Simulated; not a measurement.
Input file:

```yaml
crystal:
  periodic: [false, false, false]
  atoms:
    - {symbol: Si, position_ang: [0.000000, 0.029417, 1.651888]}
    - {symbol: N, position_ang: [0.000000, 0.044475, 0.058599]}
    - {symbol: Si, position_ang: [0.000000, -0.093113, -1.594364]}
    - {symbol: H, position_ang: [0.000000, 1.156800, -2.417164]}
basis:
  gaussian: {orbitals: cc-pVDZ}
magnetization: {spin_polarized: false, initial_magnetization: 2}
correlation: {active_space: {ras: {orbitals: [6, 2, 36], electrons: 14, max_holes: 2, max_particles: 2}, fixed_orbitals: true}}
```

```sh
$ dft run in.yaml --threads 1 --pin off --events-out ev --progress --plain --max-ram 2393MiB
```

(1) Roughly how long does this take on 1 thread of Arm Neoverse N1, shared host, and how much host memory?

```
548 factors; integrals over basis functions are off by at most 1.3e-3 eV
mean field evaluation 1: about -17216.1453 eV, gradient 3.6e1 eV
mean field evaluation 2: about -17216.1513 eV, gradient 3.6e1 eV
mean field evaluation 4: about -17219.6827 eV, gradient 4.1e0 eV
mean field evaluation 8: about -17219.9168 eV, gradient 1.0e-1 eV
mean field evaluation 16: about -17218.2254 eV, gradient 1.6e-1 eV
mean field evaluation 32: about -17218.2252 eV, gradient 1.7e-3 eV
mean field -17219.91690951 eV, -632.8202743455 hartree, gradient 1.4e-6 eV, S^2 2.000000; 4 other end points of the search recorded, 0 dependent functions left out
reference -17219.91690951 eV, -632.8202743455 hartree; 19, 17 occupied and 36, 38 virtual orbitals, 548 factors
state -17228.00895326 eV, -633.1176514685 hartree
Total energy: -17228.00895326 eV, -633.1176514685 hartree
```

Natural occupations: 1.9831 1.9723 1.9672 1.9556 1.9531 1.9518 0.9961 0.9897 0.0433 0.0374 0.0204 0.0193 0.0140 0.0088 0.0086 0.0083 0.0073 0.0069 0.0059 0.0054 0.0048 0.0045 0.0044 0.0040.

## Answers

(1) 19 s wall and 0.15 GiB.
